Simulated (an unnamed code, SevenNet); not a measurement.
How the bulk modulus of chalcopyrite AgAlS2 moves with the method

No measured value is used here.

```csv
level (code),value (GPa),cell (Å³/atom)
SevenNet-l3i5 (SevenNet),?,21.72
LDA (unnamed code),82.4,20.06
PBE (unnamed code),63.6,21.66
PBEsol (unnamed code),74.4,20.68
r²SCAN (unnamed code),70.1,21.23
```

**Question.** What belongs in the gaps?

**Answer.** 
- SevenNet-l3i5 (SevenNet), value (GPa): 64.7

Each level is taken at its own relaxed cell. Cutoffs differ between the levels. The unnamed code's density-functional and Hartree–Fock values are scalar-relativistic unless marked +SOC, with PAW data made under PBE.

Machine-learned potentials (SevenNet-l3i5) are trained on DFT data, which may include these solids.

The unnamed code is a first-principles code.
